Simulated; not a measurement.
[AlFH3]- (AlH₃F⁻). Charge -1, multiplicity 1. Geometry relaxed at PBE0-D4/def2-TZVPD.

```csv
atom,x (Å),y (Å),z (Å)
Al1,0.006,0.029,-0.005
F2,-0.314,-1.634,0.301
H3,-1.341,0.710,-0.655
H4,1.263,0.136,-1.057
H5,0.386,0.759,1.416
```

(1) Estimate the harmonic wavenumbers at RKS PBE0-D4/def2-TZVPD (unscaled). Is this a minimum?

## Answers

(1) 561, 561, 670, 770, 770, 806, 1653, 1653, 1729 cm⁻¹. Yes, no mode is imaginary beyond noise. Zero-point energy 54.9 kJ/mol. It took 12 s on 4 threads of Arm Neoverse V2 on a shared host.
